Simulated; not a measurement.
Results of r²SCAN (PAW) for Cs2SnI6 (Fm-3m, No. 225).

Numerical settings: plane-wave cutoff 560 eV, 6×6×6 k mesh, Fermi–Dirac smearing 0.01 eV, scalar-relativistic PAW data made under PBE.

Computed at the level's own relaxed cell.

### Question
Predict the band gap and equilibrium lattice constant a.

### Answer

* **band gap**: 0.46 eV (on the SCF k mesh)
* **equilibrium lattice constant a**: 11.838 Å

Note: the volume lies 6 % above that of the published cell.

Spin–orbit coupling is not included; with these elements it can move the gap by several tenths of an eV or more.

Computed values are for the static lattice.

It cost around 5 core-minutes (rough) of CPU time.
